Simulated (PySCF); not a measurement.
# doublet C2Si+ at 5 levels

Wanted: a comparison of 5 runs (UHF/STO-3G, UB3LYP/6-31G*, U-wB97M-V/def2-TZVP, UB2PLYP/def2-TZVP, UBHLYP/def2-TZVP) of doublet C2Si+. The job is set up through a Python script.

The calculation is run with PySCF 2.14.0.

1 further run of the same task is left out (set aside as unsound or not needed).

## (1) The system as given

C2Si+ has 3 atoms, charge +1, and is taken as a doublet. The shape is that of a GFN2-xTB optimisation. That shape belongs to the parent species and isn't relaxed for this state.

Bond lengths: C1–C2 1.259 Å, C2–Si3 1.781 Å. Angles: C1–C2–Si3 180.0°.

## (2) The energy at UHF/STO-3G (run 1)

Input file calc.py:

```python
from pyscf import gto

system = gto.M(
    atom='C -1.111830 0.737510 -0.522770; C -0.135170 0.089220 -0.063600; Si 1.247000 -0.826740 0.586370',
    verbose=4,
    max_memory=1860,
    charge=1,
    spin=1,
    basis='sto-3g',
)

myscf = system.UHF()
myscf.conv_tol = 1e-10
myscf.kernel()
if not myscf.converged:
    myscf = myscf.newton().run(myscf.mo_coeff, myscf.mo_occ)

etot = myscf.e_tot
print('Final energy', etot)
```

Started as:

```
$ OMP_NUM_THREADS=1 python calc.py
```

What it wrote:

```text
PySCF version 2.14.0

[INPUT] num. atoms = 3
[INPUT] num. electrons = 25
[INPUT] charge = 1
[INPUT] spin (= nelec alpha-beta = 2S) = 1
[INPUT] symmetry False subgroup None
[INPUT] Mole.unit = angstrom
[INPUT] Symbol           X                Y                Z      unit          X                Y                Z       unit  Magmom
[INPUT]  1 C     -1.111830000000   0.737510000000  -0.522770000000 AA   -2.101054197075   1.393691914128  -0.987892126139 Bohr   0.0
[INPUT]  2 C     -0.135170000000   0.089220000000  -0.063600000000 AA   -0.255434280257   0.168601364834  -0.120186581522 Bohr   0.0
[INPUT]  3 Si     1.247000000000  -0.826740000000   0.586370000000 AA    2.356488477333  -1.562312176223   1.108078707661 Bohr   0.0

nuclear repulsion = 54.7130620891418
number of shells = 11
number of NR pGTOs = 57
number of NR cGTOs = 19
basis = sto-3g
ecp = {}

[... 98 lines left out ...]
SCF not converged.
SCF energy = -359.970639099635 after 50 cycles  <S^2> = 1.3425925  2S+1 = 2.5239592
[... 7 lines left out ...]
diis_start_cycle = 1
diis_space = 8
diis_damp = 0
SCF conv_tol = 1e-10
SCF conv_tol_grad = None
SCF max_cycles = 50
direct_scf = True
direct_scf_tol = 1e-13
number electrons alpha = 13  beta = 12
******** <class 'pyscf.scf.uhf.UHF'> Newton solver flags ********
SCF tol = 1e-10
conv_tol_grad = None
max. SCF cycles = 50
direct_scf = True
direct_scf_tol = 1e-13
max_cycle_inner = 12
max_stepsize = 0.05
ah_start_tol = 1e+09
ah_level_shift = 0
ah_conv_tol = 1e-12
ah_lindep = 1e-14
ah_start_cycle = 1
ah_max_cycle = 40
ah_grad_trust_region = 2.5
kf_interval = 4
kf_trust_region = 5
canonicalization = True
Set conv_tol_grad to 1e-05
[... the frontier-level lines of each cycle are left out ...]
Initial guess E= -359.970639099635  |g|= 0.0455085
macro= 0  E= -359.984101772782  delta_E= -0.0134627  |g|= 0.0455085  2 KF 6 JK
macro= 1  E= -360.02606442237  delta_E= -0.0419626  |g|= 0.0448042  3 KF 13 JK
macro= 2  E= -360.032765815501  delta_E= -0.00670139  |g|= 3.55125e-05  5 KF 20 JK
macro= 3  E= -360.032765815584  delta_E= -8.26503e-11  |g|= 5.20147e-06  1 KF 3 JK
Canonicalize SCF orbitals
macro X = 4  E=-360.032765815584  |g|= 5.20147e-06  total 12 KF 47 JK
converged SCF energy = -360.032765815584  <S^2> = 1.5314488  2S+1 = 2.6694185
Final energy -360.0327658155835
```

Run time: 1.1 s. Hardware: 1 thread of Arm Neoverse V1, shared host; peak memory 0.12 GiB.

## (3) The energy at UB3LYP/6-31G(d) (spherical functions) (run 2)

Input file input.py:

```python
from pyscf import gto, dft

molecule = gto.M(
    atom='''
C     -1.111830     0.737510    -0.522770
C     -0.135170     0.089220    -0.063600
Si     1.247000    -0.826740     0.586370
''',
    max_memory=1860,
    spin=1,
    charge=1,
    verbose=3,
    basis='6-31g*',
)

mf = dft.UKS(molecule)
mf.xc = 'b3lyp'
mf.grids.level = 5
mf.conv_tol = 1e-10
mf.kernel()
if not mf.converged:
    mf = mf.newton().run(mf.mo_coeff, mf.mo_occ)

e_tot = mf.e_tot
print('E(%s) = %.9f' % ('B3LYP', e_tot))
```

Started as:

```
$ OMP_NUM_THREADS=1 python input.py
```

What it wrote:

```text
WARN: HOMO -0.279249392613942 >= LUMO -0.279249392613941

converged SCF energy = -365.16750292415  <S^2> = 0.80300415  2S+1 = 2.0523198
E(B3LYP) = -365.167502924
```

It took 9 s on 1 thread of Arm Neoverse V1, shared host; peak memory 0.27 GiB.

Runs 3 to 4 aren't shown in full; the table further down has their settings and results.

## (4) The energy at UBHLYP/def2-TZVP (run 5)

Input file run.py:

```python
from pyscf import gto, dft

mol = gto.M(
    atom='''
C       -1.111830       0.737510      -0.522770
C       -0.135170       0.089220      -0.063600
Si       1.247000      -0.826740       0.586370
''',
    charge=1,
    max_memory=1860,
    spin=1,
    verbose=4,
    basis='def2-tzvp',
)

ks = dft.UKS(mol, xc='bhandhlyp')
ks.conv_tol = 1e-10
ks.grids.level = 5
ks.kernel()
if not ks.converged:
    ks = ks.newton().run(ks.mo_coeff, ks.mo_occ)

e_tot = ks.e_tot
print('E(%s) = %.9f' % ('BHLYP', e_tot))
```

Started as:

```
$ OMP_NUM_THREADS=1 python run.py
```

What it wrote:

```text
PySCF version 2.14.0

[INPUT] num. atoms = 3
[INPUT] num. electrons = 25
[INPUT] charge = 1
[INPUT] spin (= nelec alpha-beta = 2S) = 1
[INPUT] symmetry False subgroup None
[INPUT] Mole.unit = angstrom
[INPUT] Symbol           X                Y                Z      unit          X                Y                Z       unit  Magmom
[INPUT]  1 C     -1.111830000000   0.737510000000  -0.522770000000 AA   -2.101054197075   1.393691914128  -0.987892126139 Bohr   0.0
[INPUT]  2 C     -0.135170000000   0.089220000000  -0.063600000000 AA   -0.255434280257   0.168601364834  -0.120186581522 Bohr   0.0
[INPUT]  3 Si     1.247000000000  -0.826740000000   0.586370000000 AA    2.356488477333  -1.562312176223   1.108078707661 Bohr   0.0

nuclear repulsion = 54.7130620891418
number of shells = 35
number of NR pGTOs = 155
number of NR cGTOs = 99
basis = def2-tzvp
ecp = {}

[... 99 lines left out ...]
converged SCF energy = -365.155547425932  <S^2> = 0.86653792  2S+1 = 2.1133272
E(BHLYP) = -365.155547426
```

It took 26 s on 1 thread of Arm Neoverse V1, shared host; peak memory 0.49 GiB.

## (5) The series

```csv
run,level,integration grid,nlc grid,energy (Eh),HOMO energy (eV),LUMO energy (eV),⟨S²⟩,wall time
1,UHF/STO-3G,–,–,-360.032766,-16.42,-3.48,1.531,1.1 s
2,UB3LYP/6-31G* (spherical functions),5,–,-365.167503,-14.87,-11.59,0.803,9 s
3,U-wB97M-V/def2-TZVP,5,1,-365.161023,-17.27,-9.03,0.823,89 s
4,UB2PLYP/def2-TZVP,5,–,-365.018422,-16.02,-9.11,0.941,28 s
5,UBHLYP/def2-TZVP,5,–,-365.155547,-16.10,-9.84,0.867,26 s
```

## (6) Results

```
                                 quantity          value
                      run 5: total energy  -365.15555 Eh
run 5: HOMO energy (highest over α and β)      -16.10 eV
 run 5: LUMO energy (lowest over α and β)       -9.84 eV
                              run 5: ⟨S²⟩          0.867
```

**Reading.** Totals of different functionals can't be ranked against each other. In run 1 the basis is minimal, so the values are rough. Spin contamination of the reference: run 1 ⟨S²⟩ = 1.53, run 4 ⟨S²⟩ = 0.94, run 5 ⟨S²⟩ = 0.87. Where it is this large, the reference is a mixture of spin states, and values that rest on it are in doubt. All runs together took 2.5 min, the longest 89 s.
